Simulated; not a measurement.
Born–Oppenheimer molecular dynamics of CH3SSi (6 atoms, charge 0, multiplicity 2). It starts from a relaxed structure.

All numbers below come from UKS PBE0-D4/6-31G.

| Quantity | Value |
| --- | --- |
| ensemble | NVE (velocity Verlet) |
| time step | 0.25 fs |
| steps asked | 166 |
| starting velocities drawn for | 700 K |
| seed | 827063 |

First frame:

```xyz
6
Properties=species:S:1:pos:R:3
Si -0.856 0.354 -0.796
C 0.113 -0.486 0.345
S 1.082 -0.356 1.796
H -1.677 -0.441 -1.753
H -0.917 1.847 -0.920
H 2.256 -0.917 1.328
```

Q: What does the run give?

A: The run went to its last step.

* steps done: 166
* time covered: 41.5 fs
* mean temperature over the second half: 402 K
* spread of the potential energy over the second half: 8.4 meV per atom
* mean potential energy of the second half above the start: 25.7 meV per atom

The conserved energy stayed within 0.056 meV per atom of its start (net change 0.03 meV per atom), so the integration is sound. A run of 0.042 ps of so small a system gives no equilibrium averages. Limits of this set-up: no polarisation functions.

Q: What happens to the structure?

A: The same pairs are bonded in the first frame and the last. Pairs count as bonded within 1.25 times the sum of covalent radii (0.12 Å more for H–H). The details hang on the random start.

Q: How do temperature and energy run in time?

A: 
```
time (fs)  T (K)  potential energy less start (eV)  conserved less start (meV/atom)
      0.0    700                             0.000                             0.00
      2.0    562                             0.072                             0.03
      4.0    434                             0.138                             0.05
      6.0    491                             0.108                             0.01
      8.0    408                             0.151                             0.01
     10.0    179                             0.270                             0.05
     12.0    153                             0.283                             0.04
     14.0    257                             0.229                             0.01
     16.0    211                             0.253                             0.02
     18.0    141                             0.289                             0.06
     20.0    315                             0.199                             0.03
     22.0    462                             0.123                             0.00
     24.0    387                             0.162                             0.04
     26.0    404                             0.153                             0.04
     28.0    535                             0.085                             0.02
     30.0    540                             0.083                             0.02
     32.0    411                             0.149                             0.04
     34.0    393                             0.159                             0.04
     36.0    442                             0.133                             0.01
     38.0    306                             0.204                             0.04
     40.0    211                             0.253                             0.04
```

The run took 5.3 min on 1 thread of Arm Neoverse V2 (shared host), peak memory 0.2 GiB.
